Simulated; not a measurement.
**Interaction energy ladder**

The pair of CO (SMILES [C-]#[O+], atoms 1–2) and OCS (SMILES O=C=S, atoms 3–5), both closed shells, in one local arrangement (a lower one may exist), relaxed at PBE0-D4/def2-TZVP:

```csv
atom,x (Å),y (Å),z (Å)
C1,0.0119,0.0213,-1.8597
O2,0.0289,0.0432,-2.9825
O3,-0.9429,-0.8822,1.3852
C4,-0.1109,-0.1116,1.5877
S5,1.0130,0.9294,1.8693
```

Basis: def2-TZVPPD, with def2-QZVPPD for the basis limit; cores frozen in the correlated methods. B3LYP uses VWN-RPA correlation. Extrapolation: Hartree–Fock as exp(−7.88 √X), correlation as X^−2.97. Interaction energies count from these two fragments, frozen as in the pair, with the counterpoise correction; negative means bound.

(1) What is the interaction energy by CCSD(T) at an estimated basis limit (MP2 extrapolated from triple and quadruple zeta, plus CCSD(T) − MP2 in triple zeta)? (Judge from chemistry; the value comes from the calculation.)

The T1 diagnostic stays at or below 0.021.

## Answers

(1) The calculation gives: -0.84 kcal/mol. Hartree–Fock alone gives 0.26 kcal/mol at the basis limit, so without correlation the pair would not bind at this distance. It counts from the two fragments frozen as in the pair.

The same quantity by other methods in triple zeta, and each one's difference from that estimate:
```csv
method,E_int (kcal/mol),difference
PBE-D4,-0.98,-0.15
revPBE-D4,-0.74,0.10
BLYP-D4,-0.65,0.19
r2SCAN-D4,-0.62,0.21
B97M-V,-0.82,0.01
PBE0-D4,-0.90,-0.06
B3LYP-D4,-0.77,0.06
HSE06-D4,-0.91,-0.07
wB97X-V,-0.88,-0.04
wB97M-V,-0.83,0.01
B2PLYP,-0.27,0.57
HF,0.26,1.10
MP2,-0.82,0.02
CCSD,-0.55,0.29
CCSD(T),-0.71,0.13
```
Differences are method less estimate.

Basis-set superposition shift (counterpoise-corrected less uncorrected): CCSD(T) 0.29; MP2 0.29; HF 0.02; PBE0-D4 0.04; wB97M-V 0.03 kcal/mol.

For scale, one of the runs: CCSD(T)/def2-TZVPPD, 205 basis functions, launched by `dft run in.yaml --threads 4 --pin off --events-out ev --progress --plain --max-ram 9574MiB`. The run took 48 s on 4 CPU threads of an Arm Neoverse V1 (shared host), with 2.7 GiB of host memory at its peak.
